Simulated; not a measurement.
Ideal-gas functions of `FC1C=NC1` at 298.15 K and 1 bar, from a frequency run at PBE0-D4/def2-TZVP.

Molar mass 73.07 g/mol, point group C1 (symmetry number 1), electronic degeneracy 1, moments of inertia 41.54, 105.797, 131.548 u Å². Harmonic wavenumbers (cm⁻¹, unscaled): 220, 386, 517, 749, 899, 921, 980, 1036, 1082, 1116, 1172, 1238, 1257, 1306, 1386, 1478, 1670, 3076, 3083, 3146, 3164.

Use S(trans) = R[1.5 ln M + 2.5 ln T − 1.1517]; rotational temperatures θ = 24.2544 K / I; S(rot) = R[ln(√π/σ · √(T³/θAθBθC)) + 1.5]; for each mode x = 1.438777 ν̃/T, S = R[x/(eˣ − 1) − ln(1 − e⁻ˣ)] and H = RT x/(eˣ − 1); 1 cm⁻¹ = 0.0119627 kJ/mol; R = 8.31446 J/(mol·K).

Q: By hand: the entropy, in J/(mol·K).

A: Translation 162.4. Rotation: θ = 0.5839, 0.2293, 0.1844 K, giving 103.7. Vibration, mode by mode: 8.20, 4.25, 2.58, 1.06, 0.59, 0.54, 0.42, 0.34, 0.28, 0.24, 0.19, 0.15, 0.14, 0.11, 0.08, 0.05, 0.02, 0.00, 0.00, 0.00, 0.00, in all 19.2. Electronic 0.0. Sum 285.3 J/(mol·K).

Q: By hand: H − E and G − E in kJ/mol, counted from the electronic energy.

A: Zero-point energy ½ × 29882 × 0.0119627 = 178.7; thermal vibration 3.8; translation, rotation and pV give 4 RT = 9.9. H − E = 192.4 kJ/mol, and G − E = 192.4 − 298.15 × 285.3/1000 = 107.3 kJ/mol.

Vibration gives 7 % of the entropy. The sum counts one conformer and one mirror image; others add a mixing term.

Wall times of runs on this molecule (9 atoms): PBE0-D4/def2-TZVP relaxation, 28 s; PBE0-D4/def2-TZVP vibrational analysis, 1.9 min. They ran on 2 threads of Arm Neoverse V2. The hosts were shared, so the times are rough. The program was a development build.
